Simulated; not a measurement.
## Rb2Te3: from a trial structure to a relaxed crystal

All numbers below come from DFT PBE, scalar-relativistic, plane waves, PAW. Cutoff 420 eV, Γ-centred k mesh, Gaussian smearing, no spin polarisation in the final step.

Rb2Te3 was placed on the tetradymite structure type (R-3m, No. 166), with Rb in place of Bi, at a guessed volume.

```
CELL_PARAMETERS angstrom
2.35973 1.36239 10.93856
-2.35973 1.36239 10.93856
0.00000 -2.72479 10.93856
ATOMIC_POSITIONS crystal
Rb 0.40000 0.40000 0.40000
Rb 0.60000 0.60000 0.60000
Te 0.00000 0.00000 0.00000
Te 0.20950 0.20950 0.20950
Te 0.79050 0.79050 0.79050
```

Cell and atoms relax at zero pressure; the relaxation can't lower the symmetry of the start. After a coarse first stage the cell is made exact in the group found at 0.06 Å.

The zero of energy is the elements' standard structures at the same level; no fitted shifts are applied.

Question: Describe the relaxed structure.

Answer: It keeps R-3m (No. 166), but not the shape of the type it started on. Conventional cell: a = 5.129 Å, c = 31.911 Å. Rb has 3 Te at 3.61 Å; Te on Wyckoff site a (1 atom of the primitive cell) is coordinated by 6 Rb at 3.61 Å; around Te on Wyckoff site c (2 atoms of the primitive cell) lie 3 Te at 3.03 Å.

```
Rb Te
1.0
     2.56453    1.48063   10.63710
    -2.56453    1.48063   10.63710
     0.00000   -2.96127   10.63710
Rb Te
2 3
Direct
  0.39789 0.39789 0.39789
  0.60211 0.60211 0.60211
  0.00000 0.00000 0.00000
  0.17697 0.17697 0.17697
  0.82303 0.82303 0.82303
```

Question: What are its volume, energy, density and gap?

Answer: The volume per atom is 48.47 Å³ and the density is 3.79 g/cm³. The energy over the elements is -0.47 eV/atom and the gap on the 12×12×12 mesh is 0 eV (a metal).

The final run used a 12×12×12 mesh on its 5-atom cell and 0.10 eV smearing. The k mesh leaves about 4 meV/atom of noise in metals. Spin–orbit coupling is left out. Symmetry constrained the relaxation, so the result can be a saddle point. The steps took of the order of 11 core-minutes in all.